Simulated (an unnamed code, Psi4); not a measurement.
Vertical ionisation energy to the doublet of unsaturated hydrocarbons, in eV, species as SMILES. Set-up: 6-31G* and kin with 6d, 5d where marked; spin-orbit terms left out; dispersion terms only where a functional's name holds one; each state is the SCF solution reached for its charge and spin; non-relativistic; UHF or UKS for open shells. First-principles rows: single points at B3LYP-D3(BJ) geometries (unnamed code).

wB97M-V/def2-TZVPD (unnamed code) is a level with limits of its own, not a measurement.

The rows were drawn at random among computed neutral closed-shell members with both values; the withheld row is one of them. Species whose geometry shows other bonds than their SMILES are left out. No case is left out for the size of its miss. Left out are saddle points of the reference geometry, anions that the best level run finds unbound, excited spin states, species near biochemistry, cases with under five habitual levels, runs that failed or whose electronic state is in doubt, and table entries that another table contradicts. Sets whose x spans too little for a line are not fitted.

```csv
case,wB97X-D/6-31G* (Psi4) (x),wB97M-V/def2-TZVPD (unnamed code) (y)
CC#CC [but-2-yne],9.35,9.50
C=C(C)C [2-methylprop-1-ene],9.11,9.28
"C(=C)C=C [buta-1,3-diene]",8.70,8.94
C=C1CC1,9.52,9.70
C(C)#C,10.14,10.30
```

Problem. Fit y = a + b·x by least squares, and use it to estimate the value at wB97M-V/def2-TZVPD (unnamed code) for C=C=C, where wB97X-D/6-31G* (Psi4) gives 9.93 eV.

Solution. Means: x 9.3640, y 9.5440. Sums about the means: Sxx 1.1321, Sxy 1.0797. Slope b = Sxy/Sxx = 0.9537, intercept a = mean y - b·mean x = 0.614; the rows scatter about the line by 0.023 (root mean square). Prediction for C=C=C: 10.08 eV. The value at wB97M-V/def2-TZVPD (unnamed code) is 10.09 eV, so the fit misses by -0.01 eV, against -0.16 eV without it. The fit is meant for species like these alone.
